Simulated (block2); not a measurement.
# C2HF (fluoroacetylene) at DMRG/ANO-RCC-MB

What is the energy change on altering one bond length of C2HF (fluoroacetylene) at DMRG/ANO-RCC-MB? Input form: a Python script.

The calculation is run with block2 0.5.4.

5 further runs of the same task are left out: 4 that didn't finish, 1 set aside as unsound or not needed. Runs told in other sessions of the task aren't counted.

## (1) The structure to begin with

The species is C2HF (4 atoms), meant as a singlet with charge 0. As SMILES, `C#CF`. The shape is that of a PBE0-D4/def2-TZVP optimisation.

Bond lengths: C1–C2 1.192 Å, C2–F3 1.270 Å, C1–H4 1.063 Å. Angles: C1–C2–F3 180.0°, C2–C1–H4 180.0°.

## (2) A single-point energy at DMRG/ANO-RCC-MB

Input file mol.xyz:

```xyz
4
C2HF
C     -0.361030     0.453110    -0.290220
C      0.303270    -0.380840     0.243810
F      1.010600    -1.269010     0.812300
H     -0.952830     1.196740    -0.765890
```

Input file dmrg.py:

```python
import numpy as np
from pyscf import cc, dft, gto, mcscf, mp, scf
from pyblock2._pyscf.ao2mo import integrals as itg
from pyblock2.driver.core import DMRGDriver, SymmetryTypes

geom = "mol.xyz"
mol = gto.M(
    atom=geom,
    basis="ano-rcc-mb",
    charge=0,
    spin=0,
    verbose=3,
    max_memory=2000,
)
print("basis functions               : %d" % (mol.nao))
mf = scf.RHF(mol)
mf.conv_tol = 1e-10
mf.max_cycle = 200
mf.kernel()
if not mf.converged:
    mf = mf.newton().run(mf.mo_coeff, mf.mo_occ)
print("reference energy              : %.10f" % (mf.e_tot))
ref = mf
pt = mp.MP2(ref, frozen=3).run()
mycc = cc.CCSD(ref, frozen=3)
mycc.max_cycle = 150
mycc.kernel()
print("E(MP2)                        : %.10f" % (pt.e_tot))
if mycc.converged:
    print("E(CCSD)                       : %.10f" % (mycc.e_tot))
    print("CCSD(T) total energy          : %.10f" % (mycc.e_tot + mycc.ccsd_t()))
    print(f"T1                            : {mycc.get_t1_diagnostic():.4f}")
ks = dft.RKS(mol, xc="wb97x").set(conv_tol=1e-9, verbose=3).run()
if ks.converged:
    print(f"E(wB97X)                      : {ks.e_tot:.8f}")
ks = dft.RKS(mol, xc="pbe").set(conv_tol=1e-9, verbose=3).run()
if ks.converged:
    print("E(PBE)                        : %.8f" % (ks.e_tot))
ks = dft.RKS(mol, xc="camb3lyp").set(conv_tol=1e-9, verbose=3).run()
if ks.converged:
    print(f"E(CAM-B3LYP)                  : {ks.e_tot:.8f}")
ks = dft.RKS(mol, xc="lda,vwn5").set(conv_tol=1e-9, verbose=3).run()
if ks.converged:
    print("E(SVWN5)                      : %.8f" % (ks.e_tot))
occ_no, mo = mcscf.addons.make_natural_orbitals(mp.MP2(mf, frozen=3).run())
mf.mo_coeff = mo
ncas, n_elec, spin, ecore, h1e, g2e, orb_sym = itg.get_rhf_integrals(mf, ncore=3, ncas=13, pg_symm=False, g2e_symm=1)
driver = DMRGDriver(scratch="./tmp", symm_type=SymmetryTypes.SU2, stack_mem=1500 << 20, n_threads=1)
idx = driver.orbital_reordering(h1e, g2e, method="fiedler")
print("orbital order:", idx.tolist())
h1e = h1e[np.ix_(idx, idx)]
g2e = g2e[np.ix_(idx, idx, idx, idx)]
orb_sym = np.array(orb_sym)[idx]
driver.initialize_system(n_sites=ncas, n_elec=n_elec, spin=spin, orb_sym=orb_sym)
mpo = driver.get_qc_mpo(h1e=h1e, g2e=g2e, ecore=ecore, iprint=1)
occs = np.array([1.9] * 8 + [0.1] * 5)[idx]
ket = driver.get_random_mps(tag="GS", bond_dim=12, nroots=1, occs=occs)
bond_dims = [12] * 2 + [25] * 2 + [50] * 3 + [100] * 4
noises = [0.001] * 2 + [0.0001] * 2 + [0.0001] * 3 + [1e-05] * 4 + [0]
thrds = [1e-08] * 11
e = driver.dmrg(mpo, ket, n_sweeps=17, tol=1e-06, bond_dims=bond_dims, noises=noises, thrds=thrds, iprint=2)
ms, dws, es = driver.get_dmrg_results()
print("discarded weight              : %.3e" % (dws[-1]))
print("E(final)                      : %.10f" % (e))
dm1 = driver.get_1pdm(ket)
print("NOONs                         :", np.round(np.linalg.eigvalsh(dm1)[::-1], 5).tolist())
c_act = mf.mo_coeff[:, 3:16][:, idx]
dm_ao = c_act @ dm1 @ c_act.T + 2 * mf.mo_coeff[:, :3] @ mf.mo_coeff[:, :3].T
print("dipole / D                    :", np.round(scf.hf.dip_moment(mol, dm_ao, verbose=0), 4).tolist())
print(f"largest bipartite entropy     : {max(driver.get_bipartite_entanglement(ket)):.4f}")
csf, coef = driver.get_csf_coefficients(ket, cutoff=0.1, iprint=1)
print(f"c0^2                          : {np.max(np.abs(coef)) ** 2:.4f}")
ci = mcscf.CASCI(mf, 13, (8, 8))
ci.fix_spin_(ss=0)
ci.fcisolver.conv_tol = 1e-10
ci.fcisolver.max_cycle = 200
ci.kernel()
print(f"E(FCI)                        : {ci.e_tot:.10f}")
```

Launch:

```sh
$ python dmrg.py
```

Standard output:

```text
basis functions               : 16
converged SCF energy = -175.494863918926
reference energy              : -175.4948639189
E(RMP2) = -175.63720261479  E_corr = -0.142338695864382
E(SCS-RMP2) = -175.638511944143  E_corr = -0.143648025217519
E(CCSD) = -175.6557651553198  E_corr = -0.1609012363940145
E(MP2)                        : -175.6372026148
E(CCSD)                       : -175.6557651553
CCSD(T) correction = -0.00264577069671721
CCSD(T) total energy          : -175.6584109260
T1                            : 0.0073
converged SCF energy = -176.363617680149
E(wB97X)                      : -176.36361768
converged SCF energy = -176.220787428984
E(PBE)                        : -176.22078743
converged SCF energy = -176.340974403531
E(CAM-B3LYP)                  : -176.34097440
converged SCF energy = -175.063623236189
E(SVWN5)                      : -175.06362324
E(RMP2) = -175.63720261479  E_corr = -0.142338695864382
E(SCS-RMP2) = -175.638511944143  E_corr = -0.143648025217519
orbital order: [3, 12, 7, 6, 11, 8, 9, 10, 5, 4, 0, 2, 1]
integral symmetrize error =  0.0
integral cutoff error =  0.0
mpo terms =      16687

[... 35 lines left out ...]
 --> Site =    1-   2 .. Mmps =    6 Ndav =   5 E =   -175.4959009978 Error = 0.00e+00 FLOPS = 1.24e+08 Tdav = 0.00 T = 0.00
[... 30 lines left out ...]
 <-- Site =    0-   1 .. Mmps =   12 Ndav =   1 E =   -175.5787925536 Error = 3.38e-17 FLOPS = 2.43e+07 Tdav = 0.00 T = 0.00
[... 39 lines left out ...]
 <-- Site =    2-   3 .. Mmps =   25 Ndav =   5 E =   -175.6359545474 Error = 2.09e-06 FLOPS = 1.13e+09 Tdav = 0.00 T = 0.02
[... 39 lines left out ...]
 <-- Site =    4-   5 .. Mmps =   50 Ndav =   7 E =   -175.6532820057 Error = 7.65e-05 FLOPS = 3.14e+09 Tdav = 0.04 T = 0.11
[... 39 lines left out ...]
 <-- Site =    6-   7 .. Mmps =  100 Ndav =   6 E =   -175.6557315155 Error = 1.39e-06 FLOPS = 3.70e+09 Tdav = 0.14 T = 0.36
[... 39 lines left out ...]
 <-- Site =    8-   9 .. Mmps =  100 Ndav =   2 E =   -175.6586330992 Error = 1.70e-13 FLOPS = 3.12e+09 Tdav = 0.01 T = 0.08
[... 39 lines left out ...]
 <-- Site =   10-  11 .. Mmps =   10 Ndav =   1 E =   -175.6589395620 Error = 0.00e+00 FLOPS = 1.17e+09 Tdav = 0.00 T = 0.02
[... 25 lines left out ...]
 --> Site =    6-   7 .. Mmps =  100 Ndav =   4 E =   -175.6589938348 Error = 9.44e-06 FLOPS = 4.03e+09 Tdav = 0.22 T = 0.60
 --> Site =    7-   8 .. Mmps =  100 Ndav =   3 E =   -175.6589600342 Error = 7.60e-07 FLOPS = 3.64e+09 Tdav = 0.06 T = 0.19
 --> Site =    8-   9 .. Mmps =  100 Ndav =   2 E =   -175.6589557632 Error = 1.01e-17 FLOPS = 3.12e+09 Tdav = 0.01 T = 0.09
 --> Site =    9-  10 .. Mmps =   92 Ndav =   1 E =   -175.6589557632 Error = 6.14e-20 FLOPS = 2.09e+09 Tdav = 0.00 T = 0.05
 --> Site =   10-  11 .. Mmps =   52 Ndav =   1 E =   -175.6589557632 Error = 7.95e-21 FLOPS = 1.11e+09 Tdav = 0.00 T = 0.03
 --> Site =   11-  12 .. Mmps =   27 Ndav =   1 E =   -175.6589557632 Error = 2.68e-21 FLOPS = 2.85e+08 Tdav = 0.00 T = 0.01
[... 8 lines left out ...]
discarded weight              : 6.522e-05
E(final)                      : -175.6592033395
NOONs                         : [1.99929, 1.99448, 1.99432, 1.98264, 1.98023, 1.97597, 1.93011, 1.92987, 0.07461, 0.07454, 0.03517, 0.01974, 0.00904]
dipole / D                    : [-0.6441, 0.8093, -0.5177]
largest bipartite entropy     : 0.5396
mps center changed (temporarily)
DTRIE T =      0.002
Number of CSF =          4 (cutoff =       0.1)
Sum of weights of included CSF =    0.943629420490446

CSF          0 2022000022222  =    0.947120286591425
CSF          1 2002020022222  =   -0.128836275704161
CSF          2 2020002022222  =   -0.128521382694298
CSF          3 20+-0+-022222  =    0.116086396577936
c0^2                          : 0.8970
CASCI E = -175.659901788015  E(CI) = -64.2418851661484  S^2 = 0.0000000
E(FCI)                        : -175.6599017880
```

Run time: 83 s. Hardware: 1 thread of Arm Neoverse V1, shared host; peak memory 0.61 GiB.

## (3) The distorted shape: a single-point energy at DMRG/ANO-RCC-MB

Input file run_dmrg.py:

```python
import numpy as np
from pyscf import cc, dft, gto, lo, mcscf, mp, scf
from pyblock2._pyscf.ao2mo import integrals as itg
from pyblock2.driver.core import DMRGDriver, SymmetryTypes

mol = gto.M(atom="""
C      0.349136    -0.439254     0.280589
C      1.013436    -1.273204     0.814619
F      1.720766    -2.161374     1.383109
H     -0.952830     1.196740    -0.765890
""", basis="ano-rcc-mb", charge=0, verbose=4, max_memory=2000)
print("nao = %d" % (mol.nao))
mf = scf.RHF(mol)
mf.conv_tol = 1e-10
mf.max_cycle = 200
mf.kernel()
if not mf.converged:
    mf = mf.newton().run(mf.mo_coeff, mf.mo_occ)
print("E(HF) = %.10f" % (mf.e_tot))
# MP2, CCSD and CCSD(T) with the same frozen core
ref = mf
pt = mp.MP2(ref, frozen=3).run()
mycc = cc.CCSD(ref, frozen=3)
mycc.max_cycle = 150
mycc.kernel()
print(f"MP2 total energy = {pt.e_tot:.10f}")
if mycc.converged:
    print("CCSD total energy = %.10f" % (mycc.e_tot))
    print("CCSD(T) total energy = %.10f" % (mycc.e_tot + mycc.ccsd_t()))
    print(f"T1 diagnostic = {mycc.get_t1_diagnostic():.4f}")
# a few density functionals on the same geometry and basis
ks = dft.RKS(mol, xc="wb97x").set(conv_tol=1e-9, verbose=3).run()
if ks.converged:
    print("E(wB97X) = %.8f" % (ks.e_tot))
ks = dft.RKS(mol, xc="pbe").set(conv_tol=1e-9, verbose=3).run()
if ks.converged:
    print(f"E(PBE) = {ks.e_tot:.8f}")
ks = dft.RKS(mol, xc="camb3lyp").set(conv_tol=1e-9, verbose=3).run()
if ks.converged:
    print(f"E(CAM-B3LYP) = {ks.e_tot:.8f}")
ks = dft.RKS(mol, xc="lda,vwn5").set(conv_tol=1e-9, verbose=3).run()
if ks.converged:
    print("E(SVWN5) = %.8f" % (ks.e_tot))
# localise doubly occupied and virtual orbitals apart
mo = mf.mo_coeff.copy()
for a, b in ((3, 11), (11, 16)):
    if b - a > 1:
        mo[:, a:b] = lo.PM(mol, mo[:, a:b]).kernel()
mf.mo_coeff = mo
ncas, n_elec, spin, ecore, h1e, g2e, orb_sym = itg.get_rhf_integrals(mf, ncore=3, ncas=13, pg_symm=False, g2e_symm=1)
dmrg = DMRGDriver(scratch="./tmp", symm_type=SymmetryTypes.SU2, stack_mem=1500 << 20, n_threads=1)
# order the orbitals along the chain
idx = dmrg.orbital_reordering(h1e, g2e, method="fiedler")
print("orbital order:", idx.tolist())
h1e = h1e[np.ix_(idx, idx)]
g2e = g2e[np.ix_(idx, idx, idx, idx)]
orb_sym = np.array(orb_sym)[idx]
dmrg.initialize_system(n_sites=ncas, n_elec=n_elec, spin=spin, orb_sym=orb_sym)
mpo = dmrg.get_qc_mpo(h1e=h1e, g2e=g2e, ecore=ecore, iprint=0)
occs = np.array([1.8] * 8 + [0.2] * 5)[idx]
psi = dmrg.get_random_mps(tag="GS", bond_dim=112, nroots=1, occs=occs)
bond_dims = [112] * 3 + [150] * 3
noises = [0.0001] * 3 + [1e-05] * 3 + [0]
thrds = [1e-08] * 6
e = dmrg.dmrg(mpo, psi, n_sweeps=12, tol=1e-06, bond_dims=bond_dims, noises=noises, thrds=thrds, iprint=1)
ms, dws, es = dmrg.get_dmrg_results()
print("max discarded weight = %.3e" % (dws[-1]))
print(f"final energy = {e:.10f}")
dm1 = dmrg.get_1pdm(psi)
print("NOONs =", np.round(np.linalg.eigvalsh(dm1)[::-1], 5).tolist())
c_act = mf.mo_coeff[:, 3:16][:, idx]
dm_ao = c_act @ dm1 @ c_act.T + 2 * mf.mo_coeff[:, :3] @ mf.mo_coeff[:, :3].T
print("dipole moment (debye) =", np.round(scf.hf.dip_moment(mol, dm_ao, verbose=0), 4).tolist())
print(f"max block entropy = {max(dmrg.get_bipartite_entanglement(psi)):.4f}")
# exact diagonalisation in the same space
ci = mcscf.CASCI(mf, 13, (8, 8))
ci.fix_spin_(ss=0)
ci.fcisolver.conv_tol = 1e-10
ci.fcisolver.max_cycle = 200
ci.kernel()
print("FCI energy = %.10f" % (ci.e_tot))
```

Launch:

```sh
$ python run_dmrg.py
```

Standard output:

```text
[INPUT] verbose = 4
[INPUT] num. atoms = 4
[INPUT] num. electrons = 22
[INPUT] charge = 0
[INPUT] spin (= nelec alpha-beta = 2S) = 0
[INPUT] symmetry False subgroup None
[INPUT] Mole.unit = angstrom
[INPUT] Symbol           X                Y                Z      unit          X                Y                Z       unit  Magmom
[INPUT]  1 C      0.349136000000  -0.439254000000   0.280589000000 AA    0.659771420226  -0.830069759120   0.530236363566 Bohr   0.0
[INPUT]  2 C      1.013436000000  -1.273204000000   0.814619000000 AA    1.915116484775  -2.406006860701   1.539406805867 Bohr   0.0
[INPUT]  3 F      1.720766000000  -2.161374000000   1.383109000000 AA    3.251776464463  -4.084404912756   2.613697210421 Bohr   0.0
[INPUT]  4 H     -0.952830000000   1.196740000000  -0.765890000000 AA   -1.800587743269   2.261510842312  -1.447322341543 Bohr   0.0

nuclear repulsion = 53.3350074003619
number of shells = 7
number of NR pGTOs = 131
number of NR cGTOs = 16
basis = ano-rcc-mb
ecp = {}
CPU time:         0.70
nao = 16

[... 39 lines left out ...]
converged SCF energy = -175.246193175304
[... 23 lines left out ...]
Init t2, MP2 energy = -175.43430110086  E_corr(MP2) -0.18810792555555
[... 13 lines left out ...]
CCSD converged
[... 1 line left out ...]
MP2 total energy = -175.4343011070
CCSD total energy = -175.4938192425
[... 1 line left out ...]
CCSD(T) total energy = -175.5019874625
[... 10 lines left out ...]
converged SCF energy = -176.150130740277
[... 10 lines left out ...]
converged SCF energy = -176.035898596531
[... 10 lines left out ...]
converged SCF energy = -176.132727607211
[... 10 lines left out ...]
converged SCF energy = -174.873465709929
[... 74 lines left out ...]
Sweep =    4 | Direction =  forward | Bond dimension =  150 | Noise =  1.00e-05 | Dav threshold =  1.00e-08
Time elapsed =     18.475 | E =    -175.5006291310 | DE = -3.06e-05 | DW = 1.03503e-05

Sweep =    5 | Direction = backward | Bond dimension =  150 | Noise =  1.00e-05 | Dav threshold =  1.00e-08
Time elapsed =     23.014 | E =    -175.5006330101 | DE = -3.88e-06 | DW = 9.78320e-06

Sweep =    6 | Direction =  forward | Bond dimension =  150 | Noise =  0.00e+00 | Dav threshold =  1.00e-07
Time elapsed =     26.642 | E =    -175.5006343415 | DE = -1.33e-06 | DW = 9.38298e-06

Sweep =    7 | Direction = backward | Bond dimension =  150 | Noise =  0.00e+00 | Dav threshold =  1.00e-07
Time elapsed =     30.238 | E =    -175.5006340317 | DE = 3.10e-07 | DW = 9.19689e-06

max discarded weight = 9.197e-06
final energy = -175.5006340317
NOONs = [1.99922, 1.9943, 1.9943, 1.9815, 1.97536, 1.91727, 1.91726, 1.56594, 0.43648, 0.08711, 0.0871, 0.03343, 0.01072]
dipole moment (debye) = [-0.8446, 1.0609, -0.6788]
max block entropy = 0.7304

******** <class 'pyscf.mcscf.casci.CASCI'> ********
CAS (8e+8e, 13o), ncore = 3, nvir = 0
natorb = False
canonicalization = True
sorting_mo_energy = False
max_memory 2000 MB (current use 300 MB)
******** <class 'pyscf.fci.addons.SpinPenaltyFCISolver'> ********
max. cycles = 200
conv_tol = 1e-10
davidson only = True
linear dependence = 1e-12
level shift = 0.001
max iter space = 12
max_memory 2000 MB
nroots = 1
pspace_size = 400
spin = None
Density matrix diagonal elements [1.99549496 1.79738203 1.98570509 1.98570805 1.9857101  1.73766581
 1.9198804  1.91988142 0.44880295 0.08863405 0.08863405 0.02972578
 0.01677531]
CASCI converged
CASCI E = -175.500657680166  E(CI) = -62.3776755341242  S^2 = 0.0000000
FCI energy = -175.5006576802
```

Run time: 2 min. Hardware: 1 thread of Arm Neoverse V1, shared host; peak memory 0.61 GiB.

## (4) Outcome

Level: DMRG/ANO-RCC-MB, 3 core orbitals frozen.

| quantity | value |
| --- | --- |
| run 1, DMRG/ANO-RCC-MB: total energy | -175.65920 Eh |
| run 1, DMRG/ANO-RCC-MB: dipole moment (of the density that the program reports) | 1.16 D |
| run 1, DMRG/ANO-RCC-MB: T1 diagnostic of the CCSD step | 0.007 |
| distorted shape: total energy | -175.50063 Eh |
| distorted shape: dipole moment (of the density that the program reports) | 1.52 D |
| distorted shape: T1 diagnostic of the CCSD step | 0.044 |
| energy change with the C1–H4 bond stretched from 1.063 to 2.338 Å | 4.315 eV |

With the C1–H4 bond stretched from 1.063 to 2.338 Å the energy rises by 4.31 eV (100 kcal/mol). The first shape isn't relaxed at this level, so the change isn't measured from a minimum. The minimal basis adds a large error of its own. The basis (run 1, DMRG/ANO-RCC-MB) was made for a relativistic Hamiltonian, but the run is non-relativistic. The T1 diagnostic (distorted shape) of 0.044 is above the customary mark for such species, so a single reference may not serve. The basis (distorted shape) was made for a relativistic Hamiltonian, but the run is non-relativistic.
